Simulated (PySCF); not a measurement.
Gas-phase reaction: 2 (CH₃)₃SiH + SiHF₂ = CH₃SiH₃ + (CH₃)₂SiF₂ + (CH₃)₃Si

Energies from PySCF (xtb for GFN2), thermal terms from the rigid-rotor harmonic-oscillator model, ideal gas at 1 bar. † marks an energy on the PBE0/def2-TZVP geometry and frequencies; other levels use their own. MP2 freezes the core. 6-31G* has spherical d functions here. Open shells (unrestricted): SiHF₂ (multiplicity 2), (CH₃)₃Si (multiplicity 2); the rest are closed-shell singlets. GFN2 has no spin-polarisation term. B3LYP is the form with VWN-RPA correlation. SiHF₂, (CH₃)₃Si: computed as isolated molecules; such fragments, hydroxides, amides, oligomers or adducts are transient or little studied in the gas. MP2 isn't extrapolated to the basis-set limit; its ΔH°(298 K) is -45.6 kJ in def2-SVP and -35.8 kJ in def2-TZVPP. The harmonic model lacks anharmonicity and excited electronic states, which grow with temperature; levels with a mode under 35 cm⁻¹ are left out. Internal rotation in (CH₃)₃SiH, CH₃SiH₃, (CH₃)₂SiF₂, (CH₃)₃Si is treated as a harmonic vibration of one conformer, which makes the entropy rough.

```json
[
 {"level": "B3LYP/6-31G*", "ΔE electronic, kJ": "-58", "ΔH°(298 K), kJ": "-58", "ΔS°(298 K), J/K": "-5", "ΔG°(800 K), kJ": "-54"},
 {"level": "B3LYP/def2-TZVP†", "ΔE electronic, kJ": "-39", "ΔH°(298 K), kJ": "-39", "ΔS°(298 K), J/K": "-4", "ΔG°(800 K), kJ": "-37"},
 {"level": "GFN2-xTB", "ΔE electronic, kJ": "-14", "ΔH°(298 K), kJ": "-14", "ΔS°(298 K), J/K": "0", "ΔG°(800 K), kJ": "-15"},
 {"level": "HF/6-31G*", "ΔE electronic, kJ": "-58", "ΔH°(298 K), kJ": "-58", "ΔS°(298 K), J/K": "-5", "ΔG°(800 K), kJ": "-55"},
 {"level": "HF/def2-TZVP†", "ΔE electronic, kJ": "-43", "ΔH°(298 K), kJ": "-43", "ΔS°(298 K), J/K": "-4", "ΔG°(800 K), kJ": "-40"},
 {"level": "M06-2X/def2-TZVP†", "ΔE electronic, kJ": "-40", "ΔH°(298 K), kJ": "-40", "ΔS°(298 K), J/K": "-4", "ΔG°(800 K), kJ": "-38"},
 {"level": "MP2/def2-SVP†", "ΔE electronic, kJ": "-46", "ΔH°(298 K), kJ": "-46", "ΔS°(298 K), J/K": "-4", "ΔG°(800 K), kJ": "-43"},
 {"level": "MP2/def2-TZVPP†", "ΔE electronic, kJ": "-36", "ΔH°(298 K), kJ": "-36", "ΔS°(298 K), J/K": "-4", "ΔG°(800 K), kJ": "-33"},
 {"level": "PBE0/def2-TZVP", "ΔE electronic, kJ": "-41", "ΔH°(298 K), kJ": "-42", "ΔS°(298 K), J/K": "-4", "ΔG°(800 K), kJ": "-39"},
 {"level": "ωB97X-V/def2-TZVP†", "ΔE electronic, kJ": "-38", "ΔH°(298 K), kJ": "-38", "ΔS°(298 K), J/K": "-4", "ΔG°(800 K), kJ": "-36"}
]
```
ΔH° is lowest at HF/6-31G* and highest at GFN2-xTB. No reference value is set beside these.
